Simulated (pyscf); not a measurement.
F–WH(F)(F)(F)–F + H₂O -> HO–W(F)(F)(F)(F)–F + H₂, a four-centre exchange (singlet surface; H–W, H–O broken, O–W, H–H formed). Structures and frequencies: ωB97X-D3(BJ)/def2-SVP in PySCF. Energies in kcal/mol from the separated reactants.

Small-basis levels: PySCF, no dispersion term, spherical d functions. AM1 to PM7: differences of heats of formation from MOPAC. GFN2-xTB: tblite. Cost: rough CPU time at the saddle relative to B3LYP/6-31G*+LANL2DZ, from one job on a shared machine.

```json
[
 {"level": "HF/6-31G*+LANL2DZ", "barrier": "35.1", "reaction energy": "-33.6", "cost": "0.09"},
 {"level": "SVWN5/6-31G*+LANL2DZ", "barrier": "-10.7", "reaction energy": "-41.6", "cost": "0.7"},
 {"level": "BP86/6-31G*+LANL2DZ", "barrier": "6.0", "reaction energy": "-38.8", "cost": "1"},
 {"level": "PBE/6-31G*+LANL2DZ", "barrier": "4.1", "reaction energy": "-38.3", "cost": "1"},
 {"level": "B3LYP/LANL2DZ", "barrier": "10.5", "reaction energy": "-45.2", "cost": "0.7"},
 {"level": "B3LYP/6-31G*+LANL2DZ", "barrier": "12.1", "reaction energy": "-37.9", "cost": "1"},
 {"level": "B3LYP/6-311+G**+LANL2DZ", "barrier": "16.5", "reaction energy": "-24.5", "cost": "2"},
 {"level": "PBE/def2-SVP", "barrier": "-2.0", "reaction energy": "-36.0", "cost": "1"},
 {"level": "B3LYP/def2-SVP", "barrier": "5.7", "reaction energy": "-35.3", "cost": "0.8"},
 {"level": "GFN2-xTB", "barrier": "1.4", "reaction energy": "-3.7", "cost": "–"},
 {"level": "PM6", "barrier": "30.8", "reaction energy": "-49.0", "cost": "–"},
 {"level": "PM7", "barrier": "-19.1", "reaction energy": "-66.2", "cost": "–"},
 {"level": "ωB97M-D3(BJ)/def2-TZVP", "barrier": "10.9", "reaction energy": "-31.4", "cost": "–"}
]
```

Against the last row the barrier runs from -30.0 (PM7) to +24.2 kcal/mol (HF/6-31G*+LANL2DZ). At SVWN5/6-31G*+LANL2DZ, PBE/def2-SVP, PM7 this geometry lies under one side, so the entry may be no barrier of that level: it is a single point on another level's saddle. ωB97M-D3(BJ)/def2-TZVP has limits of its own. On the reactant side the descent ends in an adduct with a O–W contact, 16.3 kcal/mol under the separated species and 25.9 kcal/mol under the saddle at ωB97X-D3(BJ)/def2-TZVP. What is counted as formed (O–W) is already present as a longer contact in the reactant adduct; forming that adduct is a step of its own. One saddle was located; it need not be the lowest between these sides. W carries the def2 core potential in the def2 bases and the LANL2DZ one in the rows so labelled, without spin-orbit coupling.
